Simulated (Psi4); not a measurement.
**PBE/6-31G(d) (spherical functions, sweep point 6) run of C3H4 (propyne)**

What is the vertical singlet–triplet gap of C3H4 (propyne) at PBE/6-31G* (spherical functions, sweep point 6)? 

The results are computed with Psi4 1.11.

4 further runs of the same task are left out: 4 set aside as unsound or not needed.

## (1) The system as given

C3H4 has 7 atoms, charge 0, and is taken as a singlet. SMILES: `C#CC`. The coordinates come from a PBE0-D4/def2-TZVP relaxation.

Bond lengths: C1–C2 1.200 Å, C2–C3 1.449 Å, C1–H4 1.064 Å, C3–H5 1.093 Å, C3–H6 1.093 Å, C3–H7 1.093 Å. Angles: C1–C2–C3 180.0°, C2–C1–H4 180.0°, C2–C3–H5 110.9°, C2–C3–H6 110.9°, C2–C3–H7 110.9°, H5–C3–H6 108.0°, H5–C3–H7 108.0°, H6–C3–H7 108.0°.

## (2) The energy at PBE/6-31G(d) (spherical functions, sweep point 6)

calc.dat reads:

```
memory 1.6 GB

molecule {
  0 1
  C     -2.54582014    -1.26530392    -1.49658750
  C     -0.74895515    -0.37225715    -0.44051406
  C      1.42131971     0.70636073     0.83559910
  H     -4.13899154    -2.05691019    -2.43343813
  H      2.38337928     2.07280279    -0.37671690
  H      0.84975315     1.67773665     2.56537880
  H      2.77935249    -0.76242890     1.34627869
  units bohr
  symmetry c1
}

set globals {
  basis                6-31G*
  reference            rks
  puream               true
  scf_type             pk
  dft_radial_points    99
  dft_spherical_points 590
}

energy("pbe")
```

Launch:

```console
$ psi4 calc.dat calc.out -n 1
```

calc.out:

```text
Psi4 1.11 release

   => Loading Basis Set <=

    Name: 6-31G*
    Role: ORBITAL
    Keyword: BASIS

         ---------------------------------------------------------
                                   SCF
                              RKS Reference
                        1 Threads,   1525 MiB Core
         ---------------------------------------------------------

  ==> Geometry <==

    Molecular point group: c1
    Full point group: C1

    Geometry (in Bohr), charge = 0, multiplicity = 1:

       Center              X                  Y                   Z               Mass
    ------------   -----------------  -----------------  -----------------  -----------------
         C           -2.031389847514    -1.009606077954    -1.194126482527    12.000000000000
         C           -0.234524857514    -0.116559307954    -0.138053042527    12.000000000000
         C            1.935750002486     0.962058572046     1.138060117473    12.000000000000
         H           -3.624561247514    -1.801212347954    -2.130977112527     1.007825032230
         H            2.897809572486     2.328500632046    -0.074255882527     1.007825032230
         H            1.364183442486     1.933434492046     2.867839817473     1.007825032230
         H            3.293782782486    -0.506731057954     1.648739707473     1.007825032230

  Running in c1 symmetry.

  Rotational constants: A =      5.35043  B =      0.28833  C =      0.28833 [cm^-1]
  Rotational constants: A = 160401.93052  B =   8643.99565  C =   8643.99369 [MHz]
  Nuclear repulsion =   58.945343807436508

  Charge       = 0
  Multiplicity = 1
  Electrons    = 22
  Nalpha       = 11
  Nbeta        = 11

  ==> Algorithm <==

  SCF Algorithm Type is PK.
  DIIS enabled.
  MOM disabled.
  Fractional occupation disabled.
  Guess Type is SAD.
  Energy threshold   = 1.00e-06
  Density threshold  = 1.00e-06
  Integral threshold = 1.00e-12

  ==> Primary Basis <==

  Basis Set: 6-31G*
    Blend: 6-31G*
    Number of shells: 26
    Number of basis functions: 50
    Number of Cartesian functions: 53
    Spherical Harmonics?: true
    Max angular momentum: 2

  ==> DFT Potential <==

   => LibXC <=

    Version 7.1.2

   => Composite Functional: PBE <=

    PBE GGA Exchange-Correlation Functional

    Deriv               =              1
    GGA                 =           TRUE
    Meta                =          FALSE

    Exchange Hybrid     =          FALSE
    MP2 Hybrid          =          FALSE

   => Exchange Functionals <=

    1.0000     XC_GGA_X_PBE

   => Correlation Functionals <=

    1.0000     XC_GGA_C_PBE

   => LibXC Density Thresholds  <==

    XC_GGA_C_PBE:  1.00E-12
    XC_GGA_X_PBE:  1.00E-15

   => Molecular Quadrature <=

    Radial Scheme          =       TREUTLER
    Pruning Scheme         =           NONE
    Nuclear Scheme         =       TREUTLER

    Blocking Scheme        =         OCTREE
    BS radius alpha        =              1
    Pruning alpha          =              1
    Radial Points          =             99
    Spherical Points       =            590
    Total Points           =         386223
    Total Blocks           =           2787
    Max Points             =            256
    Max Functions          =             50
    Weights Tolerance      =       1.00E-15

  ==> Integral Setup <==

  Using in-core PK algorithm.
   Calculation information:
      Number of atoms:                   7
      Number of AO shells:              26
      Number of primitives:             61
      Number of atomic orbitals:        53
      Number of basis functions:        50

      Integral cutoff                 1.00e-12
      Number of threads:                 1

  Performing in-core PK
  Using 1626900 doubles for integral storage.
  We computed 60776 shell quartets total.
  Whereas there are 61776 unique shell quartets.

  ==> DiskJK: Disk-Based J/K Matrices <==

    J tasked:                  Yes
    K tasked:                   No
    wK tasked:                  No
    Memory [MiB]:              627
    Schwarz Cutoff:          1E-12

  Cached 100.0% of DFT collocation blocks in 0.505 [GiB].

  Minimum eigenvalue in the overlap matrix is 4.9491928559E-04.
  Reciprocal condition number of the overlap matrix is 1.0651102115E-04.
    Using symmetric orthogonalization.

  ==> Pre-Iterations <==

  SCF Guess: Superposition of Atomic Densities via on-the-fly atomic UHF (no occupation information).

   -------------------------
    Irrep   Nso     Nmo
   -------------------------
     A         50      50
   -------------------------
    Total      50      50
   -------------------------

  ==> Iterations <==

                        Total Energy        Delta E     RMS |[F,P]|

   @RKS iter SAD:  -115.97609244139998   -1.15976e+02   0.00000e+00
   @RKS iter   1:  -116.17614699172007   -2.00055e-01   1.44142e-02 DIIS/ADIIS
   @RKS iter   2:  -116.04673691300810    1.29410e-01   1.70851e-02 DIIS/ADIIS
   @RKS iter   3:  -116.46204947000447   -4.15313e-01   3.81263e-03 DIIS/ADIIS
   @RKS iter   4:  -116.47532460173650   -1.32751e-02   2.13165e-03 DIIS/ADIIS
   @RKS iter   5:  -116.48126374691823   -5.93915e-03   1.75203e-04 DIIS/ADIIS
   @RKS iter   6:  -116.48129527756026   -3.15306e-05   6.14253e-05 DIIS
   @RKS iter   7:  -116.48130020699482   -4.92943e-06   9.88670e-06 DIIS
   @RKS iter   8:  -116.48130034844135   -1.41447e-07   1.32360e-06 DIIS
   @RKS iter   9:  -116.48130035152087   -3.07952e-09   9.76614e-08 DIIS
  Energy and wave function converged.

  ==> Post-Iterations <==

   Electrons on quadrature grid:
      Ntotal   =   21.9999999842 ; deviation = -1.575e-08

    Orbital Energies [Eh]
    ---------------------

    Doubly Occupied:

       1A     -9.904319     2A     -9.884903     3A     -9.870355
       4A     -0.701239     5A     -0.623427     6A     -0.467336
       7A     -0.397904     8A     -0.382287     9A     -0.382286
      10A     -0.222791    11A     -0.222790

    Virtual:

      12A      0.032767    13A      0.032769    14A      0.088806
      15A      0.110717    16A      0.156257    17A      0.156261
      18A      0.208300    19A      0.371110    20A      0.435291
      21A      0.494342    22A      0.494344    23A      0.592306
      24A      0.592311    25A      0.685490    26A      0.685498
      27A      0.743458    28A      0.755843    29A      0.813877
      30A      0.813879    31A      0.863019    32A      0.978690
      33A      1.150285    34A      1.345835    35A      1.345837
      36A      1.444545    37A      1.487949    38A      1.487957
      39A      1.526456    40A      1.805253    41A      1.805300
      42A      1.876960    43A      1.877030    44A      2.052159
      45A      2.153815    46A      2.153834    47A      2.593190
      48A      2.643333    49A      2.643342    50A      3.343264

    Final Occupation by Irrep:
              A
    DOCC [    11 ]
    NA   [    11 ]
    NB   [    11 ]

  @RKS Final Energy:  -116.48130035152087

   => Energetics <=

    Nuclear Repulsion Energy =             58.9453438074365081
    One-Electron Energy =                -272.1678163531656764
    Two-Electron Energy =                 114.2976515754244815
    DFT Exchange-Correlation Energy =     -17.5564793812161746
    Empirical Dispersion Energy =           0.0000000000000000
    VV10 Nonlocal Energy =                  0.0000000000000000
    Total Energy =                       -116.4813003515208720

Computation Completed

Properties will be evaluated at   0.000000,   0.000000,   0.000000 [a0]

Properties computed using the SCF density matrix

 Multipole Moments:

 ------------------------------------------------------------------------------------
     Multipole            Electronic (a.u.)      Nuclear  (a.u.)        Total (a.u.)
 ------------------------------------------------------------------------------------

 L = 1.  Multiply by 2.5417464519 to convert [e a0] to [Debye]
 Dipole X            :         -1.7227856            1.9502263            0.2274408
 Dipole Y            :         -0.8562718            0.9693508            0.1130791
 Dipole Z            :         -1.0129410            1.1466301            0.1336890
 Magnitude           :                                                    0.2870347

 ------------------------------------------------------------------------------------

	total time  =          9 seconds =       0.15 minutes

    Psi4 run time: 0:00:09.73
```

Run time: 12 s. Hardware: 1 thread of Intel Xeon at 2.70GHz, shared host; peak memory 0.76 GiB.

## (3) The triplet at the same level

calc.inp reads:

```
memory 1.6 GB

molecule {
  0 3
  C     -2.54582014    -1.26530392    -1.49658750
  C     -0.74895515    -0.37225715    -0.44051406
  C      1.42131971     0.70636073     0.83559910
  H     -4.13899154    -2.05691019    -2.43343813
  H      2.38337928     2.07280279    -0.37671690
  H      0.84975315     1.67773665     2.56537880
  H      2.77935249    -0.76242890     1.34627869
  units au
  symmetry c1
}

set globals {
  basis                6-31G*
  reference            uks
  puream               true
  scf_type             pk
  dft_radial_points    99
  dft_spherical_points 590
  maxiter              100
}

e_tot, wfn = energy('pbe', return_wfn=True)
```

Launch:

```console
$ psi4 -i calc.inp -o calc.out -n 1
```

calc.out:

```text
Psi4 1.11 release

   => Loading Basis Set <=

    Name: 6-31G*
    Role: ORBITAL
    Keyword: BASIS

         ---------------------------------------------------------
                                   SCF
                              UKS Reference
                        1 Threads,   1525 MiB Core
         ---------------------------------------------------------

  ==> Geometry <==

    Molecular point group: c1
    Full point group: C1

    Geometry (in Bohr), charge = 0, multiplicity = 3:

       Center              X                  Y                   Z               Mass
    ------------   -----------------  -----------------  -----------------  -----------------
         C           -2.031389847514    -1.009606077954    -1.194126482527    12.000000000000
         C           -0.234524857514    -0.116559307954    -0.138053042527    12.000000000000
         C            1.935750002486     0.962058572046     1.138060117473    12.000000000000
         H           -3.624561247514    -1.801212347954    -2.130977112527     1.007825032230
         H            2.897809572486     2.328500632046    -0.074255882527     1.007825032230
         H            1.364183442486     1.933434492046     2.867839817473     1.007825032230
         H            3.293782782486    -0.506731057954     1.648739707473     1.007825032230

  Running in c1 symmetry.

  Rotational constants: A =      5.35043  B =      0.28833  C =      0.28833 [cm^-1]
  Rotational constants: A = 160401.93052  B =   8643.99565  C =   8643.99369 [MHz]
  Nuclear repulsion =   58.945343807436508

  Charge       = 0
  Multiplicity = 3
  Electrons    = 22
  Nalpha       = 12
  Nbeta        = 10

  ==> Algorithm <==

  SCF Algorithm Type is PK.
  DIIS enabled.
  MOM disabled.
  Fractional occupation disabled.
  Guess Type is SAD.
  Energy threshold   = 1.00e-06
  Density threshold  = 1.00e-06
  Integral threshold = 1.00e-12

  ==> Primary Basis <==

  Basis Set: 6-31G*
    Blend: 6-31G*
    Number of shells: 26
    Number of basis functions: 50
    Number of Cartesian functions: 53
    Spherical Harmonics?: true
    Max angular momentum: 2

  ==> DFT Potential <==

   => LibXC <=

    Version 7.1.2

   => Composite Functional: PBE <=

    PBE GGA Exchange-Correlation Functional

    Deriv               =              1
    GGA                 =           TRUE
    Meta                =          FALSE

    Exchange Hybrid     =          FALSE
    MP2 Hybrid          =          FALSE

   => Exchange Functionals <=

    1.0000     XC_GGA_X_PBE

   => Correlation Functionals <=

    1.0000     XC_GGA_C_PBE

   => LibXC Density Thresholds  <==

    XC_GGA_C_PBE:  1.00E-12
    XC_GGA_X_PBE:  1.00E-15

   => Molecular Quadrature <=

    Radial Scheme          =       TREUTLER
    Pruning Scheme         =           NONE
    Nuclear Scheme         =       TREUTLER

    Blocking Scheme        =         OCTREE
    BS radius alpha        =              1
    Pruning alpha          =              1
    Radial Points          =             99
    Spherical Points       =            590
    Total Points           =         386223
    Total Blocks           =           2787
    Max Points             =            256
    Max Functions          =             50
    Weights Tolerance      =       1.00E-15

  ==> Integral Setup <==

  Using in-core PK algorithm.
   Calculation information:
      Number of atoms:                   7
      Number of AO shells:              26
      Number of primitives:             61
      Number of atomic orbitals:        53
      Number of basis functions:        50

      Integral cutoff                 1.00e-12
      Number of threads:                 1

  Performing in-core PK
  Using 1626900 doubles for integral storage.
  We computed 60776 shell quartets total.
  Whereas there are 61776 unique shell quartets.

  ==> DiskJK: Disk-Based J/K Matrices <==

    J tasked:                  Yes
    K tasked:                   No
    wK tasked:                  No
    Memory [MiB]:              627
    Schwarz Cutoff:          1E-12

  Cached 100.0% of DFT collocation blocks in 0.505 [GiB].

  Minimum eigenvalue in the overlap matrix is 4.9491928559E-04.
  Reciprocal condition number of the overlap matrix is 1.0651102115E-04.
    Using symmetric orthogonalization.

  ==> Pre-Iterations <==

  SCF Guess: Superposition of Atomic Densities via on-the-fly atomic UHF (no occupation information).

   -------------------------
    Irrep   Nso     Nmo
   -------------------------
     A         50      50
   -------------------------
    Total      50      50
   -------------------------

  ==> Iterations <==

                        Total Energy        Delta E     RMS |[F,P]|

   @UKS iter SAD:  -115.97609244139997   -1.15976e+02   0.00000e+00
   @UKS iter   1:  -115.96897923271001    7.11321e-03   1.38685e-02 ADIIS/DIIS
   @UKS iter   2:  -115.81772112887705    1.51258e-01   1.69104e-02 ADIIS/DIIS
   @UKS iter   3:  -116.26059025734996   -4.42869e-01   1.98001e-03 ADIIS/DIIS
   @UKS iter   4:  -116.26270855345147   -2.11830e-03   1.67353e-03 ADIIS/DIIS
   @UKS iter   5:  -116.26634281697130   -3.63426e-03   2.42890e-04 ADIIS/DIIS
   @UKS iter   6:  -116.26643333511608   -9.05181e-05   1.40875e-04 ADIIS/DIIS
   @UKS iter   7:  -116.26646101256958   -2.76775e-05   2.33758e-05 DIIS
   @UKS iter   8:  -116.26646195651841   -9.43949e-07   4.63304e-06 DIIS
   @UKS iter   9:  -116.26646199897613   -4.24577e-08   1.50296e-06 DIIS
   @UKS iter  10:  -116.26646200398059   -5.00447e-09   5.27271e-07 DIIS
  Energy and wave function converged.

  ==> Post-Iterations <==

   Electrons on quadrature grid:
      Nalpha   =   11.9999999555 ; deviation = -4.449e-08
      Nbeta    =    9.9999999987 ; deviation = -1.291e-09
      Ntotal   =   21.9999999542 ; deviation = -4.578e-08

   @Spin Contamination Metric:   5.229728888E-03
   @S^2 Expected:                2.000000000E+00
   @S^2 Observed:                2.005229729E+00
   @S   Expected:                1.000000000E+00
   @S   Observed:                1.000000000E+00

    Orbital Energies [Eh]
    ---------------------

    Alpha Occupied:

       1A     -9.902984     2A     -9.896897     3A     -9.893023
       4A     -0.727009     5A     -0.648666     6A     -0.479360
       7A     -0.404412     8A     -0.388492     9A     -0.381360
      10A     -0.283226    11A     -0.250474    12A     -0.017441

    Alpha Virtual:

      13A      0.015547    14A      0.085239    15A      0.102801
      16A      0.149403    17A      0.154863    18A      0.200152
      19A      0.361617    20A      0.413492    21A      0.456887
      22A      0.478398    23A      0.569418    24A      0.584239
      25A      0.655170    26A      0.673654    27A      0.728608
      28A      0.746323    29A      0.811855    30A      0.815318
      31A      0.857911    32A      0.968908    33A      1.123115
      34A      1.314713    35A      1.334110    36A      1.431971
      37A      1.433871    38A      1.434460    39A      1.513103
      40A      1.773654    41A      1.781980    42A      1.833413
      43A      1.839535    44A      2.046057    45A      2.148852
      46A      2.152674    47A      2.568788    48A      2.600543
      49A      2.627874    50A      3.319613

    Beta Occupied:

       1A     -9.903941     2A     -9.883670     3A     -9.879318
       4A     -0.694719     5A     -0.627764     6A     -0.457401
       7A     -0.392492     8A     -0.377503     9A     -0.368591
      10A     -0.231875

    Beta Virtual:

      11A     -0.186509    12A      0.035036    13A      0.073531
      14A      0.095628    15A      0.117009    16A      0.159749
      17A      0.171836    18A      0.217666    19A      0.378620
      20A      0.435122    21A      0.489191    22A      0.512691
      23A      0.592089    24A      0.609841    25A      0.684765
      26A      0.712394    27A      0.752741    28A      0.769739
      29A      0.818731    30A      0.826563    31A      0.869268
      32A      0.983168    33A      1.150003    34A      1.341097
      35A      1.361109    36A      1.452641    37A      1.505940
      38A      1.514359    39A      1.534447    40A      1.805914
      41A      1.822654    42A      1.899368    43A      1.910569
      44A      2.060756    45A      2.160720    46A      2.167603
      47A      2.598602    48A      2.638688    49A      2.672418
      50A      3.344269

    Final Occupation by Irrep:
              A
    DOCC [    10 ]
    SOCC [     2 ]
    NA   [    12 ]
    NB   [    10 ]

  @UKS Final Energy:  -116.26646200398059

   => Energetics <=

    Nuclear Repulsion Energy =             58.9453438074365081
    One-Electron Energy =                -271.7361931190736186
    Two-Electron Energy =                 114.1236655381326131
    DFT Exchange-Correlation Energy =     -17.5992782304760809
    Empirical Dispersion Energy =           0.0000000000000000
    VV10 Nonlocal Energy =                  0.0000000000000000
    Total Energy =                       -116.2664620039805925

  UHF NO Occupations:
  HONO-2 :   10  A 1.9986095
  HONO-1 :   11  A 1.0000000
  HONO-0 :   12  A 1.0000000
  LUNO+0 :   13  A 0.0013905
  LUNO+1 :   14  A 0.0007470
  LUNO+2 :   15  A 0.0002620
  LUNO+3 :   16  A 0.0001264

Computation Completed

Properties will be evaluated at   0.000000,   0.000000,   0.000000 [a0]

Properties computed using the SCF density matrix

 Multipole Moments:

 ------------------------------------------------------------------------------------
     Multipole            Electronic (a.u.)      Nuclear  (a.u.)        Total (a.u.)
 ------------------------------------------------------------------------------------

 L = 1.  Multiply by 2.5417464519 to convert [e a0] to [Debye]
 Dipole X            :         -1.8265390            1.9502263            0.1236873
 Dipole Y            :         -0.9208130            0.9693508            0.0485378
 Dipole Z            :         -1.1173604            1.1466301            0.0292697
 Magnitude           :                                                    0.1360558

 ------------------------------------------------------------------------------------

	total time  =         13 seconds =       0.22 minutes

    Psi4 run time: 0:00:13.43
```

Wall time 16 s (1 thread of Intel Xeon at 2.70GHz, shared host); peak memory 0.76 GiB.

## (4) What came out

Level: PBE/6-31G* (spherical functions, sweep point 6).

| quantity | value |
| --- | --- |
| singlet: total energy | -116.48130 Eh |
| singlet: dipole moment | 0.73 D |
| singlet: HOMO energy | -6.06 eV |
| singlet: LUMO energy | 0.89 eV |
| singlet: HOMO–LUMO gap | 6.95 eV |
| triplet: total energy | -116.26646 Eh |
| triplet: dipole moment | 0.35 D |
| triplet: HOMO energy (highest over α and β) | -0.47 eV |
| triplet: ⟨S²⟩ | 2.005 |
| vertical energy of the triplet above the singlet | 5.846 eV |

What this shows: At this shape the triplet lies 5.85 eV (564 kJ/mol) above the singlet.
